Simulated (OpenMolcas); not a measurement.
# P2H4 (diphosphine): a chain of runs

Aim: the energy (UHF/aug-cc-pVDZ), then the energy (CASSCF(4,4)/aug-cc-pVDZ), then a single-point energy (CASPT2(4,4)/aug-cc-pVDZ), then a single-point energy, then a single-point energy (SC-NEVPT2(4,4)/aug-cc-pVDZ), then the energy, then the energy (MC-PDFT[tPBE](4,4)/aug-cc-pVDZ) of P2H4 (diphosphine). 

The results are computed with OpenMolcas 26.06.

**1. The molecule**

P2H4 has 6 atoms, charge 0, and is taken as a singlet. As SMILES, `PP`. One bond was lengthened or shortened from a relaxed shape.

Bond lengths: P1–P2 2.227 Å, P1–H3 1.422 Å, P1–H4 1.635 Å, P2–H5 1.422 Å, P2–H6 1.422 Å. Angles: P1–P2–H5 93.6°, P1–P2–H6 93.6°, P2–P1–H3 93.6°, P2–P1–H4 93.6°, H5–P2–H6 92.0°, H3–P1–H4 92.0°.

**2. The energy at UHF/aug-cc-pVDZ (run 1)**

Input file step1.inp:

```
>>> EXPORT MOLCAS_PRINT=2
&GATEWAY
BasLib=$CurrDir
Coord
6
angstrom
P        0.505674      -0.997187       0.069583
P       -0.224626       1.100713       0.229983
H       -0.356426      -1.469987       1.096883
H       -0.572100      -1.392900      -1.094900
H        0.643374       1.576213      -0.791017
H        0.706974       1.441213       1.248883
Basis=aug-cc-pVDZ
Group=NoSym
&SEWARD
&SCF
UHF
Scramble=0.25
PrOrbitals=1 2
```

The basis set aug-cc-pVDZ is read from a file made from the Basis Set Exchange's data (not shown).

Run with:

```console
$ export MOLCAS_MEM=1860
$ pymolcas step1.inp > step1.log
```

Log (excerpt; [...] marks lines left out):

```text
--- Start Module: gateway ---
[...]
--- Stop Module: gateway /rc=_RC_ALL_IS_WELL_ ---
--- Start Module: seward ---
[...]
      Basis functions           90
--- Stop Module: seward /rc=_RC_ALL_IS_WELL_ ---
[...]
--- Start Module: scf ---
[...]
       Convergence after  16 Iterations
[...]
::    Total SCF energy                               -683.7827281374
[...]
      Total spin, S                                     0.0000000001
[...]
      Total electronic charge=   34.000000
      Total            charge=   -0.000000
[...]
      Dipole Moment (debye):
      Origin of the operator (angstrom)=    0.1384    0.0510    0.1477
                   X=  1.4899E-01               Y=  1.2762E-01               Z=  2.3248E-01           Total=  3.0419E-01
      Quadrupole Moment (debye*angstrom):
[...]
--- Stop Module: scf /rc=_RC_ALL_IS_WELL_ ---
[...]
```

It took 8.4 s on 1 thread of Arm Neoverse V1, shared host; peak memory 0.49 GiB.

**3. The energy at CASSCF(4,4)/aug-cc-pVDZ (run 2)**

Input file step2.input:

```
&GATEWAY
 BASLIB = $CurrDir
 COORD
 6
 angstrom
 P        0.505674      -0.997187       0.069583
 P       -0.224626       1.100713       0.229983
 H       -0.356426      -1.469987       1.096883
 H       -0.572100      -1.392900      -1.094900
 H        0.643374       1.576213      -0.791017
 H        0.706974       1.441213       1.248883
 BASIS = aug-cc-pVDZ
 GROUP = NoSym

&SEWARD

&RASSCF
 FILEORB = $CurrDir/step1.UnaOrb
 SPIN = 1
 NACTEL = 4 0 0
 INACTIVE = 15
 RAS2 = 4
 ORBLISTING = Nothing
```

The basis set aug-cc-pVDZ is read from a file made from the Basis Set Exchange's data (not shown).

Run with:

```console
$ export MOLCAS_MEM=1860
$ pymolcas step2.input > step2.log
```

Log (excerpt; [...] marks lines left out):

```text
--- Start Module: gateway ---
[...]
--- Stop Module: gateway /rc=_RC_ALL_IS_WELL_ ---
--- Start Module: seward ---
[...]
      Basis functions           90
--- Stop Module: seward /rc=_RC_ALL_IS_WELL_ ---
[...]
--- Start Module: rasscf ---
[...]
      Number of active orbitals                  4
[...]
      Spin quantum number                      0.0
[...]
      Active orbitals                            4
[...]
      Number of CSFs                            20
[...]
      Number of root(s) required                 1
[...]
      Convergence after 53 iterations
[...]
      printout of CI-coefficients larger than  0.05 for root  1
      energy=    -683.808951
      conf/sym  1111     Coeff  Weight
             1  2200  -0.98786 0.97586
             8  2002   0.05569 0.00310
            10  udud   0.07168 0.00514
            12  0220   0.05014 0.00251
            14  0202   0.08376 0.00702
      Natural orbitals and occupation numbers for root  1
      sym 1:   1.972209   1.979241   0.018769   0.029781
      ************************************************************************************************************************
      *                                                    Final results                                                     *
[...]
::    RASSCF root number  1 Total energy:   -683.80895100
[...]
      Total electronic charge=   34.000000
      Total            charge=   -0.000000
[...]
      Dipole Moment (debye):
      Origin of the operator (angstrom)=    0.1384    0.0510    0.1477
                   X=  1.9043E-01               Y=  1.8187E-02               Z=  2.5443E-01           Total=  3.1832E-01
      Quadrupole Moment (debye*angstrom):
[...]
--- Stop Module: rasscf /rc=_RC_ALL_IS_WELL_ ---
[...]
```

Wall time 23 s (1 thread of Arm Neoverse V1, shared host); peak memory 0.49 GiB.

**4. The energy at CASPT2(4,4)/aug-cc-pVDZ (run 3)**

Input file step3.inp:

```
&GATEWAY
BasLib
$CurrDir
Coord
6
angstrom
P        0.505674      -0.997187       0.069583
P       -0.224626       1.100713       0.229983
H       -0.356426      -1.469987       1.096883
H       -0.572100      -1.392900      -1.094900
H        0.643374       1.576213      -0.791017
H        0.706974       1.441213       1.248883
Basis
aug-cc-pVDZ
Group
NoSym
&SEWARD
&RASSCF
FileOrb
$CurrDir/step2.RasOrb
Spin
1
Nactel
4 0 0
Inactive
15
Ras2
4
OrbListing
Nothing
&CASPT2
IPEA
0.25
Imaginary
0.1
Frozen
10
```

The basis set aug-cc-pVDZ is read from a file made from the Basis Set Exchange's data (not shown).

Run with:

```console
$ export MOLCAS_MEM=1860
$ pymolcas step3.inp > step3.log
```

Log (excerpt; [...] marks lines left out):

```text
--- Start Module: gateway ---
[...]
--- Stop Module: gateway /rc=_RC_ALL_IS_WELL_ ---
[...]
      Basis functions           90
[...]
--- Start Module: rasscf ---
[...]
      Number of active orbitals                  4
[...]
      Spin quantum number                      0.0
[...]
      Active orbitals                            4
[...]
      Number of CSFs                            20
[...]
      Number of root(s) required                 1
[...]
      Convergence after  4 iterations
[...]
      printout of CI-coefficients larger than  0.05 for root  1
      energy=    -683.808951
      conf/sym  1111     Coeff  Weight
             1  2200  -0.98786 0.97586
             8  2002   0.05569 0.00310
            10  udud   0.07168 0.00514
            12  0220   0.05014 0.00251
            14  0202   0.08376 0.00702
      Natural orbitals and occupation numbers for root  1
      sym 1:   1.972210   1.979241   0.018769   0.029780
      ************************************************************************************************************************
      *                                                    Final results                                                     *
[...]
::    RASSCF root number  1 Total energy:   -683.80895100
[...]
      Total electronic charge=   34.000000
      Total            charge=   -0.000000
[...]
      Dipole Moment (debye):
      Origin of the operator (angstrom)=    0.1384    0.0510    0.1477
                   X=  1.9043E-01               Y=  1.8178E-02               Z=  2.5444E-01           Total=  3.1833E-01
      Quadrupole Moment (debye*angstrom):
[...]
--- Stop Module: rasscf /rc=_RC_ALL_IS_WELL_ ---
[...]
--- Start Module: caspt2 ---
[...]
 ###    WARNING: User changed nr of frozen orbitals.                         ###
 ###############################################################################
[...]
      E2 (Variational):          -0.2457701550
      Total energy:            -684.0547211520
[...]
      Reference weight:           0.89205
[...]
::    CASPT2 Root  1     Total energy:   -684.05472115
[...]
--- Stop Module: caspt2 /rc=_RC_ALL_IS_WELL_ ---
[...]
```

Wall time 7.5 s (1 thread of Arm Neoverse V1, shared host); peak memory 0.49 GiB.

**5. The energy at CASPT2[IPEA 0](4,4)/aug-cc-pVDZ (run 4)**

Input file step4.input:

```
* H4P2 CASPT2

&gateway
  baslib=$CurrDir
  coord
  6
  angstrom
  P        0.505674      -0.997187       0.069583
  P       -0.224626       1.100713       0.229983
  H       -0.356426      -1.469987       1.096883
  H       -0.572100      -1.392900      -1.094900
  H        0.643374       1.576213      -0.791017
  H        0.706974       1.441213       1.248883
  basis=aug-cc-pVDZ
  group=NoSym

&seward

&rasscf
  fileorb=$CurrDir/step2.RasOrb
  spin=1
  nactel=4 0 0
  inactive=15
  ras2=4
  orblisting=Nothing

&caspt2
  ipea=0
  imaginary=0.1
  frozen=10
```

The basis set aug-cc-pVDZ is read from a file made from the Basis Set Exchange's data (not shown).

Run with:

```console
$ export MOLCAS_MEM=1860
$ pymolcas step4.input > step4.log
```

Log (excerpt; [...] marks lines left out):

```text
--- Start Module: gateway ---
[...]
--- Stop Module: gateway /rc=_RC_ALL_IS_WELL_ ---
[...]
      Basis functions           90
[...]
--- Start Module: rasscf ---
[...]
      Number of active orbitals                  4
[...]
      Spin quantum number                      0.0
[...]
      Active orbitals                            4
[...]
      Number of CSFs                            20
[...]
      Number of root(s) required                 1
[...]
      Convergence after  4 iterations
[...]
      printout of CI-coefficients larger than  0.05 for root  1
      energy=    -683.808951
      conf/sym  1111     Coeff  Weight
             1  2200  -0.98786 0.97586
             8  2002   0.05569 0.00310
            10  udud   0.07168 0.00514
            12  0220   0.05014 0.00251
            14  0202   0.08376 0.00702
      Natural orbitals and occupation numbers for root  1
      sym 1:   1.972210   1.979241   0.018769   0.029780
      ************************************************************************************************************************
      *                                                    Final results                                                     *
[...]
::    RASSCF root number  1 Total energy:   -683.80895100
[...]
      Total electronic charge=   34.000000
      Total            charge=   -0.000000
[...]
      Dipole Moment (debye):
      Origin of the operator (angstrom)=    0.1384    0.0510    0.1477
                   X=  1.9043E-01               Y=  1.8178E-02               Z=  2.5444E-01           Total=  3.1833E-01
      Quadrupole Moment (debye*angstrom):
[...]
--- Stop Module: rasscf /rc=_RC_ALL_IS_WELL_ ---
[...]
--- Start Module: caspt2 ---
[...]
 ###    WARNING: User changed nr of frozen orbitals.                         ###
 ###############################################################################
[...]
      E2 (Variational):          -0.2469288801
      Total energy:            -684.0558798771
[...]
      Reference weight:           0.89091
[...]
::    CASPT2 Root  1     Total energy:   -684.05587988
[...]
--- Stop Module: caspt2 /rc=_RC_ALL_IS_WELL_ ---
[...]
```

It took 7.5 s on 1 thread of Arm Neoverse V1, shared host; peak memory 0.49 GiB.

**6. The energy at SC-NEVPT2(4,4)/aug-cc-pVDZ (run 5)**

Input file step5.input:

```
* H4P2 NEVPT2
&gateway
baslib = $CurrDir
coord
6
angstrom
P        0.505674      -0.997187       0.069583
P       -0.224626       1.100713       0.229983
H       -0.356426      -1.469987       1.096883
H       -0.572100      -1.392900      -1.094900
H        0.643374       1.576213      -0.791017
H        0.706974       1.441213       1.248883
basis = aug-cc-pVDZ
group = NoSym
&seward
&rasscf
fileorb = $CurrDir/step2.RasOrb
spin = 1
nactel = 4 0 0
inactive = 15
ras2 = 4
orblisting = Nothing
&caspt2
sc-nevpt2
frozen = 10
```

The basis set aug-cc-pVDZ is read from a file made from the Basis Set Exchange's data (not shown).

Run with:

```console
$ export MOLCAS_MEM=1860
$ pymolcas step5.input > step5.log
```

Log (excerpt; [...] marks lines left out):

```text
--- Start Module: gateway ---
[...]
--- Stop Module: gateway /rc=_RC_ALL_IS_WELL_ ---
[...]
      Basis functions           90
[...]
--- Start Module: rasscf ---
[...]
      Number of active orbitals                  4
[...]
      Spin quantum number                      0.0
[...]
      Active orbitals                            4
[...]
      Number of CSFs                            20
[...]
      Number of root(s) required                 1
[...]
      Convergence after  4 iterations
[...]
      printout of CI-coefficients larger than  0.05 for root  1
      energy=    -683.808951
      conf/sym  1111     Coeff  Weight
             1  2200  -0.98786 0.97586
             8  2002   0.05569 0.00310
            10  udud   0.07168 0.00514
            12  0220   0.05014 0.00251
            14  0202   0.08376 0.00702
      Natural orbitals and occupation numbers for root  1
      sym 1:   1.972210   1.979241   0.018769   0.029780
      ************************************************************************************************************************
      *                                                    Final results                                                     *
[...]
::    RASSCF root number  1 Total energy:   -683.80895100
[...]
      Total electronic charge=   34.000000
      Total            charge=   -0.000000
[...]
      Dipole Moment (debye):
      Origin of the operator (angstrom)=    0.1384    0.0510    0.1477
                   X=  1.9043E-01               Y=  1.8178E-02               Z=  2.5444E-01           Total=  3.1833E-01
      Quadrupole Moment (debye*angstrom):
[...]
--- Stop Module: rasscf /rc=_RC_ALL_IS_WELL_ ---
[...]
--- Start Module: caspt2 ---
[...]
 ###    WARNING: User changed nr of frozen orbitals.                         ###
 ###############################################################################
[...]
      E2 (Variational):          -0.2376753026
[...]
      E2 (Variational):          -0.2371461570
      Total energy:            -684.0460971540
[...]
      Reference weight:           0.89927
[...]
::    SC-NEVPT2 Root  1     Total energy:   -684.04609715
[...]
--- Stop Module: caspt2 /rc=_RC_ALL_IS_WELL_ ---
[...]
```

Run time: 6.9 s. Hardware: 1 thread of Arm Neoverse V1, shared host; peak memory 0.49 GiB.

**7. A single-point energy at PC-NEVPT2(4,4)/aug-cc-pVDZ (run 6)**

Input file step6.inp:

```
&GATEWAY
BasLib
$CurrDir
Coord
6
angstrom
P        0.505674      -0.997187       0.069583
P       -0.224626       1.100713       0.229983
H       -0.356426      -1.469987       1.096883
H       -0.572100      -1.392900      -1.094900
H        0.643374       1.576213      -0.791017
H        0.706974       1.441213       1.248883
Basis
aug-cc-pVDZ
Group
NoSym
&SEWARD
&RASSCF
FileOrb
$CurrDir/step2.RasOrb
Spin
1
Nactel
4 0 0
Inactive
15
Ras2
4
OrbListing
Nothing
&CASPT2
PC-NEVPT2
Frozen
10
```

The basis set aug-cc-pVDZ is read from a file made from the Basis Set Exchange's data (not shown).

Run with:

```console
$ export MOLCAS_MEM=1860
$ pymolcas step6.inp > step6.log
```

Log (excerpt; [...] marks lines left out):

```text
--- Start Module: gateway ---
[...]
--- Stop Module: gateway /rc=_RC_ALL_IS_WELL_ ---
[...]
      Basis functions           90
[...]
--- Start Module: rasscf ---
[...]
      Number of active orbitals                  4
[...]
      Spin quantum number                      0.0
[...]
      Active orbitals                            4
[...]
      Number of CSFs                            20
[...]
      Number of root(s) required                 1
[...]
      Convergence after  4 iterations
[...]
      printout of CI-coefficients larger than  0.05 for root  1
      energy=    -683.808951
      conf/sym  1111     Coeff  Weight
             1  2200  -0.98786 0.97586
             8  2002   0.05569 0.00310
            10  udud   0.07168 0.00514
            12  0220   0.05014 0.00251
            14  0202   0.08376 0.00702
      Natural orbitals and occupation numbers for root  1
      sym 1:   1.972210   1.979241   0.018769   0.029780
      ************************************************************************************************************************
      *                                                    Final results                                                     *
[...]
::    RASSCF root number  1 Total energy:   -683.80895100
[...]
      Total electronic charge=   34.000000
      Total            charge=   -0.000000
[...]
      Dipole Moment (debye):
      Origin of the operator (angstrom)=    0.1384    0.0510    0.1477
                   X=  1.9043E-01               Y=  1.8178E-02               Z=  2.5444E-01           Total=  3.1833E-01
      Quadrupole Moment (debye*angstrom):
[...]
--- Stop Module: rasscf /rc=_RC_ALL_IS_WELL_ ---
[...]
--- Start Module: caspt2 ---
[...]
 ###    WARNING: User changed nr of frozen orbitals.                         ###
 ###############################################################################
[...]
      E2 (Variational):          -0.2376753026
[...]
      E2 (Variational):          -0.2371461570
      Total energy:            -684.0460971540
[...]
      Reference weight:           0.89927
[...]
::    PC-NEVPT2 Root  1     Total energy:   -684.04662630
[...]
--- Stop Module: caspt2 /rc=_RC_ALL_IS_WELL_ ---
[...]
```

Run time: 7.2 s. Hardware: 1 thread of Arm Neoverse V1, shared host; peak memory 0.49 GiB.

**8. A single-point energy at MC-PDFT[tPBE](4,4)/aug-cc-pVDZ (run 7)**

Input file step7.inp:

```
* H4P2 MC-PDFT
>>> EXPORT MOLCAS_PRINT=2

&GATEWAY
  BASLIB
  $CurrDir
  COORD
  6
  angstrom
  P        0.505674      -0.997187       0.069583
  P       -0.224626       1.100713       0.229983
  H       -0.356426      -1.469987       1.096883
  H       -0.572100      -1.392900      -1.094900
  H        0.643374       1.576213      -0.791017
  H        0.706974       1.441213       1.248883
  BASIS
  aug-cc-pVDZ
  GROUP
  NoSym

&SEWARD

&RASSCF
  FILEORB
  $CurrDir/step2.RasOrb
  SPIN
  1
  NACTEL
  4 0 0
  INACTIVE
  15
  RAS2
  4
  ORBLISTING
  Nothing

&MCPDFT
  KSDFT
  T:PBE
```

The basis set aug-cc-pVDZ is read from a file made from the Basis Set Exchange's data (not shown).

Run with:

```console
$ export MOLCAS_MEM=1860
$ pymolcas step7.inp > step7.log
```

Log (excerpt; [...] marks lines left out):

```text
--- Start Module: gateway ---
[...]
--- Stop Module: gateway /rc=_RC_ALL_IS_WELL_ ---
[...]
      Basis functions           90
[...]
--- Start Module: rasscf ---
[...]
      Number of active orbitals                  4
[...]
      Spin quantum number                      0.0
[...]
      Active orbitals                            4
[...]
      Number of CSFs                            20
[...]
      Number of root(s) required                 1
[...]
      Convergence after  4 iterations
[...]
      printout of CI-coefficients larger than  0.05 for root  1
      energy=    -683.808951
      conf/sym  1111     Coeff  Weight
             1  2200  -0.98786 0.97586
             8  2002   0.05569 0.00310
            10  udud   0.07168 0.00514
            12  0220   0.05014 0.00251
            14  0202   0.08376 0.00702
      Natural orbitals and occupation numbers for root  1
      sym 1:   1.972210   1.979241   0.018769   0.029780
      ************************************************************************************************************************
      *                                                    Final results                                                     *
[...]
::    RASSCF root number  1 Total energy:   -683.80895100
[...]
      Total electronic charge=   34.000000
      Total            charge=   -0.000000
[...]
      Dipole Moment (debye):
      Origin of the operator (angstrom)=    0.1384    0.0510    0.1477
                   X=  1.9043E-01               Y=  1.8178E-02               Z=  2.5444E-01           Total=  3.1833E-01
      Quadrupole Moment (debye*angstrom):
[...]
--- Stop Module: rasscf /rc=_RC_ALL_IS_WELL_ ---
[...]
--- Start Module: mcpdft ---
[...]
 ###    WARNING: Deprecation warning: KSDF should be replaced                ###
 ###    with FUNC keyword                                                    ###
 ###############################################################################
[...]
::    MCPDFT root number  1 Total energy:   -684.74155853
--- Stop Module: mcpdft /rc=_RC_ALL_IS_WELL_ ---
[...]
```

Wall time 7.5 s (1 thread of Arm Neoverse V1, shared host); peak memory 0.49 GiB.

**9. Outcome**

```
                                                              quantity          value
                                  run 1, UHF/aug-cc-pVDZ: total energy  -683.78273 Eh
                                 run 1, UHF/aug-cc-pVDZ: dipole moment         0.30 D
                                   run 1, UHF/aug-cc-pVDZ: HOMO energy       -9.32 eV
                                   run 1, UHF/aug-cc-pVDZ: LUMO energy        0.94 eV
                                 run 1, UHF/aug-cc-pVDZ: HOMO–LUMO gap       10.26 eV
                          run 2, CASSCF(4,4)/aug-cc-pVDZ: total energy  -683.80895 Eh
        run 2, CASSCF(4,4)/aug-cc-pVDZ: dipole moment (CASSCF density)         0.32 D
                          run 3, CASPT2(4,4)/aug-cc-pVDZ: total energy  -684.05472 Eh
        run 3, CASPT2(4,4)/aug-cc-pVDZ: dipole moment (CASSCF density)         0.32 D
                  run 4, CASPT2[IPEA 0](4,4)/aug-cc-pVDZ: total energy  -684.05588 Eh
run 4, CASPT2[IPEA 0](4,4)/aug-cc-pVDZ: dipole moment (CASSCF density)         0.32 D
                       run 5, SC-NEVPT2(4,4)/aug-cc-pVDZ: total energy  -684.04610 Eh
     run 5, SC-NEVPT2(4,4)/aug-cc-pVDZ: dipole moment (CASSCF density)         0.32 D
                       run 6, PC-NEVPT2(4,4)/aug-cc-pVDZ: total energy  -684.04663 Eh
     run 6, PC-NEVPT2(4,4)/aug-cc-pVDZ: dipole moment (CASSCF density)         0.32 D
                   run 7, MC-PDFT[tPBE](4,4)/aug-cc-pVDZ: total energy  -684.74156 Eh
 run 7, MC-PDFT[tPBE](4,4)/aug-cc-pVDZ: dipole moment (CASSCF density)         0.32 D
```

Mulliken charges (run 4, CASPT2[IPEA 0](4,4)/aug-cc-pVDZ) of the CASSCF density run from -0.53 on P2 to +0.30 on H3; in a basis this large or diffuse they mean little. Mulliken charges (run 7, MC-PDFT[tPBE](4,4)/aug-cc-pVDZ) of the CASSCF density run from -0.53 on P2 to +0.30 on H3; in a basis this large or diffuse they mean little.
